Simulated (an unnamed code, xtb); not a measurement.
## A geometry optimisation of CH2F2S with r2SCAN-D4/def2-SVP

The starting geometry of this gas-phase singlet has its atoms placed at random.

```tsv
atom	x (Å)	y (Å)	z (Å)
C	-0.2768	0.0669	1.0170
F	1.3205	0.2144	-0.2375
F	-1.0035	-0.8184	-0.9549
S	0.5367	-1.1111	-0.4214
H	-1.1734	-1.0225	0.3043
H	-0.6103	1.2939	0.4075
```

Task: Guess where an optimisation with r2SCAN-D4/def2-SVP ends from this start.

Result: It ends as `C=S(F)F`. Distances that change by over a tenth: C1–S4 (2.03 → 1.59 Å). Contacts that close: C1–H5 (1.58 → 1.09 Å), C1–H6 (1.41 → 1.09 Å).

The energy falls by 9.75 eV over 17 steps:

```tsv
step	E − E(last) (eV)
1	9.747
3	4.828
5	1.951
6	1.410
8	0.615
10	0.091
12	0.027
13	0.010
15	0.000
17	0.000
```

Final geometry (Å):

```tsv
atom	x (Å)	y (Å)	z (Å)
C	-0.6893	-0.0541	0.7146
F	1.5633	-0.1028	-0.6530
F	-0.3006	-0.6793	-1.8164
S	0.1937	-0.9598	-0.2516
H	-1.0724	-0.5832	1.5900
H	-0.9014	1.0022	0.5315
```

From the same start GFN2-xTB reaches the same bonding as this run.

From so rough a start the end depends on the optimiser's path, so another program may land elsewhere. No frequencies were run, so the end isn't proven a minimum. Run with the unnamed code, 35 s on 1 thread of Arm Neoverse V2 (shared host).
